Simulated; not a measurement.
Input:

Input:
```yaml
crystal:
  periodic: [false, false, false]
  atoms:
    - {symbol: S, position_ang: [0.00049414, 0.06450114, 1.16622654]}
    - {symbol: C, position_ang: [-0.00143610, 1.37701627, 0.02005522]}
    - {symbol: C, position_ang: [0.00130320, -1.23742310, 0.00830037]}
    - {symbol: C, position_ang: [-0.00137378, 0.74802200, -1.22132953]}
    - {symbol: C, position_ang: [0.00011948, -0.68488477, -1.24455526]}
    - {symbol: H, position_ang: [0.00253092, -2.28684857, 0.26962575]}
    - {symbol: H, position_ang: [-0.00241967, 1.31834414, -2.14933417]}
    - {symbol: H, position_ang: [0.00030568, -1.27989620, -2.15474108]}
basis:
  gaussian:
    orbitals: def2-SVP
hamiltonian:
  xc: {name: PBE0}
total_charge: -1
```

Q: What final total energy does it print?

A: -551.80977 Eh (PBE0/def2-SVP). The basis has 89 functions.

It need not be the lowest isomer of its formula. Whether it binds its extra electron was not tested at this geometry.
